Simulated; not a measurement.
# BNH6 (SMILES [BH3-][NH3+]): levels of theory compared

We compute a comparison of 6 runs (HSE06/STO-3G, r2SCAN0/STO-3G, revPBE/STO-3G, RPA@PBE/STO-3G, CCSDT/STO-3G, CCSDTQ/STO-3G) of BNH6. 

The results are computed with an electronic-structure code.

48 further runs of the same task are left out: 2 that didn't finish, 46 set aside as unsound or not needed.

### Step 1. Starting point

BNH6 has 8 atoms, charge 0, and is taken as a singlet. SMILES: `[BH3-][NH3+]`. The H5–B1 distance was set to 3.030 Å, away from the relaxed value. At this shape a bond of the SMILES string is far longer than usual.

Bond lengths: B1–N2 1.639 Å, B1–H3 1.212 Å, B1–H4 1.212 Å, N2–H6 1.015 Å, N2–H7 1.015 Å, N2–H8 1.015 Å. Angles: B1–N2–H6 110.9°, B1–N2–H7 110.9°, B1–N2–H8 110.9°, N2–B1–H3 105.3°, N2–B1–H4 105.3°, H6–N2–H7 108.0°, H6–N2–H8 108.0°, H7–N2–H8 108.0°, H3–B1–H4 113.3°.

### Step 2. A single-point energy at HSE06/STO-3G (run 1)

Input file in.yaml:

```yaml
crystal:
  periodic: [false, false, false]
  atoms:
    - {symbol: B, position_ang: [-1.384849, -1.062899, -0.380900]}
    - {symbol: "N", position_ang: [-0.987049, -1.568799, 1.126200]}
    - {symbol: H, position_ang: [-1.271749, -2.042099, -1.086500]}
    - {symbol: H, position_ang: [-2.526149, -0.663999, -0.292700]}
    - {symbol: H, position_ang: [0.604400, 1.126600, -1.038400]}
    - {symbol: H, position_ang: [-1.052749, -0.806699, 1.793200]}
    - {symbol: H, position_ang: [-0.036949, -1.924999, 1.149800]}
    - {symbol: H, position_ang: [-1.607549, -2.310199, 1.435000]}
basis:
  gaussian: {orbitals: STO-3G}
hamiltonian: {xc: {name: HSE06}}
accuracy: high
```

Run with:

```console
$ dft run in.yaml --threads 1 --pin off --max-ram 2610MiB --events-out events.jsonl --progress --plain --runs-dir runs
```

Log:

```text
Warning: RAYON_NUM_THREADS=1 ignored (pool sized by the plan → 1); use --threads N
Functional definition: HSE06
  name "HSE06"
  parameter a = 0.25
  parameter omega = 0.11/bohr
  exchange = pbe_x - a*pbe_x_sr(omega) + a*exact_x_sr(omega)
  correlation = pbe_c
274 factors; integrals over basis functions are off by at most 8.0e-9 eV
67 factors; integrals over basis functions are off by at most 3.1e-10 eV
mean field evaluation 1: about -2220.0176 eV, gradient 1.6e1 eV
mean field evaluation 2: about -2206.5296 eV, gradient 3.4e1 eV
mean field evaluation 4: about -2219.4479 eV, gradient 2.9e1 eV
mean field evaluation 8: about -2225.0837 eV, gradient 1.3e-1 eV
mean field -2225.08379056 eV, -81.7703210871 hartree, gradient 1.8e-8 eV, S^2 0.000000; 0 other end points of the search recorded, 0 dependent functions left out
reference -2225.08379283 eV, -81.7703211705 hartree; 9, 9 occupied and 7, 7 virtual orbitals, 274 factors
Total energy: -2225.08379283 eV, -81.7703211705 hartree
```

Wall time 1.5 s (1 thread of Arm Neoverse V1, shared host); peak memory 0.097 GiB.

### Step 3. A single-point energy at r2SCAN0/STO-3G (run 2)

Input file input.yaml:

```yaml
basis:
  gaussian:
    orbitals: STO-3G
crystal:
  periodic: [false, false, false]
  atoms:
    - symbol: B
      position_ang: [-1.384849, -1.062899, -0.380900]
    - symbol: "N"
      position_ang: [-0.987049, -1.568799, 1.126200]
    - symbol: H
      position_ang: [-1.271749, -2.042099, -1.086500]
    - symbol: H
      position_ang: [-2.526149, -0.663999, -0.292700]
    - symbol: H
      position_ang: [0.604400, 1.126600, -1.038400]
    - symbol: H
      position_ang: [-1.052749, -0.806699, 1.793200]
    - symbol: H
      position_ang: [-0.036949, -1.924999, 1.149800]
    - symbol: H
      position_ang: [-1.607549, -2.310199, 1.435000]
accuracy: high
hamiltonian:
  xc: {name: r2SCAN0}
```

Run with:

```console
$ dft run input.yaml --threads 1 --pin off --max-ram 2610MiB --events-out events.jsonl --progress --plain --runs-dir runs
```

Log:

```text
Warning: RAYON_NUM_THREADS=1 ignored (pool sized by the plan → 1); use --threads N
Functional definition: r2SCAN0
  name "r2SCAN0"
[... 1 set-up line as earlier in the session ...]
  parameter k0 = 0.174
  parameter k1 = 0.065
  parameter a1 = 4.9479
  exchange = (1 - a)*r2scan_x(k0 = k0, k1 = k1, a1 = a1) + a*exact_x
  correlation = r2scan_c
274 factors; integrals over basis functions are off by at most 8.0e-9 eV
mean field evaluation 1: about -2221.3733 eV, gradient 1.6e1 eV
mean field evaluation 2: about -2208.4883 eV, gradient 3.3e1 eV
mean field evaluation 4: about -2221.7595 eV, gradient 2.7e1 eV
mean field evaluation 8: about -2221.7301 eV, gradient 2.7e1 eV
mean field evaluation 16: about -2226.3236 eV, gradient 5.8e-8 eV
mean field -2226.32355755 eV, -81.8158816837 hartree, gradient 5.8e-8 eV, S^2 0.000000; 0 other end points of the search recorded, 0 dependent functions left out
reference -2226.32355795 eV, -81.8158816983 hartree; 9, 9 occupied and 7, 7 virtual orbitals, 274 factors
Total energy: -2226.32355795 eV, -81.8158816983 hartree
```

Wall time 2.5 s (1 thread of Arm Neoverse V1, shared host); peak memory 0.14 GiB.

Runs 3 to 5 aren't shown in full; the table further down has their settings and results.

### Step 4. A single-point energy at CCSDTQ/STO-3G (run 6)

Input file job.yaml:

```yaml
crystal:
  periodic: [false, false, false]
  atoms:
    - symbol: B
      position_ang: [-1.384849, -1.062899, -0.380900]
    - symbol: "N"
      position_ang: [-0.987049, -1.568799, 1.126200]
    - symbol: H
      position_ang: [-1.271749, -2.042099, -1.086500]
    - symbol: H
      position_ang: [-2.526149, -0.663999, -0.292700]
    - symbol: H
      position_ang: [0.604400, 1.126600, -1.038400]
    - symbol: H
      position_ang: [-1.052749, -0.806699, 1.793200]
    - symbol: H
      position_ang: [-0.036949, -1.924999, 1.149800]
    - symbol: H
      position_ang: [-1.607549, -2.310199, 1.435000]
basis:
  gaussian:
    orbitals: STO-3G
accuracy: high
scf:
  omitted_lower_state_checks: [cluster_reference, increment]
correlation:
  method: ccsdtq
  frozen_orbitals: {B: 1, H: 0, "N": 1}
```

Run with:

```console
$ dft run job.yaml --threads 1 --pin off --max-ram 2610MiB --events-out events.jsonl --progress --plain --runs-dir runs
```

Log:

```text
Warning: RAYON_NUM_THREADS=1 ignored (pool sized by the plan → 1); use --threads N
[... 11 lines left out ...]
2 core orbitals not correlated: weight in the atoms' cores, before any rotation towards them, 1.000 or more for the frozen orbitals, at most 0.000 for the correlated occupied ones
[... 30 lines left out ...]
WARN: these amplitudes may be one of several solutions (largest doubles amplitude 0.82, level shift 10.07 eV)
Total energy: -2218.15307580 eV, -81.5156220176 hartree
Checks for a lower state left out: cluster_reference, increment
```

It took 9.6 s on 1 thread of Arm Neoverse V1, shared host; peak memory 0.12 GiB.

### Step 5. All runs side by side

| run | level | frozen core orbitals | energy (Eh) | wall time |
| --- | --- | --- | --- | --- |
| 1 | HSE06/STO-3G | – | -81.770321 | 1.5 s |
| 2 | r2SCAN0/STO-3G | – | -81.815882 | 2.5 s |
| 3 | revPBE/STO-3G | – | -81.885558 | 1.5 s |
| 4 | RPA@PBE/STO-3G | 2 | -81.562775 | 1.9 s |
| 5 | CCSDT/STO-3G | 2 | -81.515818 | 0.67 s |
| 6 | CCSDTQ/STO-3G | 2 | -81.515622 | 9.6 s |

### Step 6. Results

```
                                          quantity         value
                               run 6: total energy  -81.51562 Eh
run 6: correlation energy (2 core orbitals frozen)    -282.2 mEh
                              run 6: T1 diagnostic         0.079
```

**Reading.** Totals of different functionals can't be ranked against each other. In runs 4, 5, 6 the log says that unrestricted orbitals would lower the reference, so the values rest on an unstable closed-shell determinant (other closed-shell runs at this shape may share the fault). In runs 1, 2, 3, 4, 5, 6 the basis is minimal, so the values are rough. All runs together took 18 s, the longest 9.6 s.
